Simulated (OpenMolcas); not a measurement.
# A workflow on N2 (nitrogen), part 2 of 2

OpenMolcas 26.06. The steps go on from the part before.

## 5. A single-point energy at SC-NEVPT2(4,4)/STO-3G (run 4)

File input.xyz:

```xyz
2

N      0.698209    -0.225437     0.359679
N     -0.465500     0.150300    -0.239800
```

File step4.input:

```
* N2 NEVPT2

&GATEWAY
 BasLib
 $CurrDir
 Coord
 input.xyz
 Basis
 STO-3G
 Group
 NoSym

&SEWARD

&RASSCF
 FileOrb
 $CurrDir/step2.RasOrb
 Spin
 1
 Nactel
 4 0 0
 Inactive
 5
 Ras2
 4
 OrbListing
 Nothing
 OrbAppear
 Compact

&CASPT2
 SC-NEVPT2
 Frozen
 2
```

The basis set STO-3G is read from a file made from the Basis Set Exchange's data (not shown).

Command:

```console
export MOLCAS_MEM=1860
pymolcas step4.input > step4.log
```

Output (excerpt; [...] marks lines left out):

```text
--- Start Module: gateway ---
[...]
--- Stop Module: gateway /rc=_RC_ALL_IS_WELL_ ---
[...]
      Basis functions           10
[...]
--- Start Module: rasscf ---
[...]
      Number of active orbitals                  4
[...]
      Spin quantum number                      0.0
[...]
      Active orbitals                            4
[...]
      Number of CSFs                            20
[...]
      Number of root(s) required                 1
[...]
      Convergence after  4 iterations
[...]
      printout of CI-coefficients larger than  0.05 for root  1
      energy=    -107.564982
      conf/sym  1111     Coeff  Weight
             1  2200  -0.90529 0.81956
             6  2020   0.23948 0.05735
            10  udud  -0.20608 0.04247
            14  0202   0.23948 0.05735
            15  uudd  -0.06863 0.00471
            20  0022  -0.12778 0.01633
      Natural orbitals and occupation numbers for root  1
      sym 1:   1.803228   1.803228   0.196772   0.196772
      ************************************************************************************************************************
      *                                                    Final results                                                     *
[...]
::    RASSCF root number  1 Total energy:   -107.56498179
[...]
      Total electronic charge=   14.000000
      Total            charge=   -0.000000
[...]
      Dipole Moment (debye):
      Origin of the operator (angstrom)=    0.1164   -0.0376    0.0599
                   X= -2.6440E-06               Y= -4.2761E-06               Z=  2.2885E-06           Total=  5.5239E-06
      Quadrupole Moment (debye*angstrom):
[...]
--- Stop Module: rasscf /rc=_RC_ALL_IS_WELL_ ---
--- Start Module: caspt2 ---
[...]
 ###    WARNING: User changed nr of frozen orbitals.                         ###
 ###############################################################################
[...]
      E2 (Variational):          -0.0559289892
[...]
      E2 (Variational):          -0.0557089707
      Total energy:            -107.6206907582
[...]
      Reference weight:           0.97432
[...]
::    SC-NEVPT2 Root  1     Total energy:   -107.62069076
[...]
--- Stop Module: caspt2 /rc=_RC_ALL_IS_WELL_ ---
[...]
```

Wall time 1.4 s (1 thread of Arm Neoverse V2, shared host); peak memory 0.37 GiB.

## 6. A single-point energy at MRCI(4,4)/STO-3G (run 5)

input.xyz is that of step 5.

File step5.input:

```
&gateway
 baslib
 $CurrDir
 coord
 input.xyz
 basis
 STO-3G
 group
 NoSym

&seward

&rasscf
 fileorb
 $CurrDir/step2.RasOrb
 spin
 1
 nactel
 4 0 0
 inactive
 5
 ras2
 4
 orblisting
 Nothing
 orbappear
 Compact

&motra
 lumorb
 frozen
 2

&guga
 electrons
 10
 spin
 1
 inactive
 3
 active
 4
 ciall
 1

&mrci
 sdci
```

The basis set STO-3G is read from a file made from the Basis Set Exchange's data (not shown).

Command:

```console
export MOLCAS_MEM=1860
pymolcas step5.input > step5.log
```

Output (excerpt; [...] marks lines left out):

```text
--- Start Module: gateway ---
[...]
--- Stop Module: gateway /rc=_RC_ALL_IS_WELL_ ---
[...]
      Basis functions           10
[...]
      Number of active orbitals                  4
[...]
      Spin quantum number                      0.0
[...]
      Active orbitals                            4
[...]
      Number of CSFs                            20
[...]
      Number of root(s) required                 1
[...]
      Convergence after  4 iterations
[...]
      printout of CI-coefficients larger than  0.05 for root  1
      energy=    -107.564982
      conf/sym  1111     Coeff  Weight
             1  2200  -0.90529 0.81956
             6  2020   0.23948 0.05735
            10  udud  -0.20608 0.04247
            14  0202   0.23948 0.05735
            15  uudd  -0.06863 0.00471
            20  0022  -0.12778 0.01633
      Natural orbitals and occupation numbers for root  1
      sym 1:   1.803228   1.803228   0.196772   0.196772
      ************************************************************************************************************************
      *                                                    Final results                                                     *
[...]
::    RASSCF root number  1 Total energy:   -107.56498179
[...]
      Dipole Moment (debye):
      Origin of the operator (angstrom)=    0.1164   -0.0376    0.0599
                   X= -2.6440E-06               Y= -4.2761E-06               Z=  2.2885E-06           Total=  5.5239E-06
      Quadrupole Moment (debye*angstrom):
[...]
      *** WARNING: Default frozen orbitals is overwritten by user input.
      *** Default values:   2
[...]
--- Start Module: guga ---
[...]
--- Stop Module: guga /rc=_RC_ALL_IS_WELL_ ---
--- Start Module: mrci ---
[...]
       (But an ACPF correction will be computed)
       USE THE DEFAULT ACPF G-VALUE GFAC=  0.20000000000000001
[...]
                      CI ENERGY:  -107.63668930
[...]
                ACPF CORRECTION:    -0.00261455
[...]
      Total electronic charge=   14.000000
      Total            charge=   -0.000000
[...]
     ACPF CORRECTION:     -0.00261455
[...]
  CI State   1     Total energy:   -107.63668930     QDav:     -0.00329825     QACPF:     -0.00261455
[...]
--- Stop Module: mrci /rc=_RC_ALL_IS_WELL_ ---
[...]
```

Wall time 1.5 s (1 thread of Arm Neoverse V2, shared host); peak memory 0.37 GiB.

## 7. Summary of results

What follows sums up all 2 parts.

| quantity | value |
| --- | --- |
| run 1, UHF/STO-3G: total energy | -107.48367 Eh |
| run 1, UHF/STO-3G: dipole moment | 0.00 D |
| run 1, UHF/STO-3G: HOMO energy | -12.33 eV |
| run 1, UHF/STO-3G: LUMO energy | 8.11 eV |
| run 1, UHF/STO-3G: HOMO–LUMO gap | 20.45 eV |
| run 1, UHF/STO-3G: ⟨S²⟩ | 1.406 |
| run 2, CASSCF(4,4)/STO-3G: total energy | -107.56498 Eh |
| run 2, CASSCF(4,4)/STO-3G: dipole moment (CASSCF density) | 0.00 D |
| run 4, SC-NEVPT2(4,4)/STO-3G: total energy | -107.62069 Eh |
| run 4, SC-NEVPT2(4,4)/STO-3G: dipole moment (CASSCF density) | 0.00 D |
| run 5, MRCI(4,4)/STO-3G: total energy | -107.63669 Eh |
| run 5, MRCI(4,4)/STO-3G: dipole moment (CASSCF density) | 0.00 D |
| run 3, CASPT2(4,4)/STO-3G | no result (crashed) |

⟨S²⟩ (run 1, UHF/STO-3G) is 1.41 where a pure singlet has 0.00: the reference is spin-contaminated. 1 of the 5 runs did not end normally.
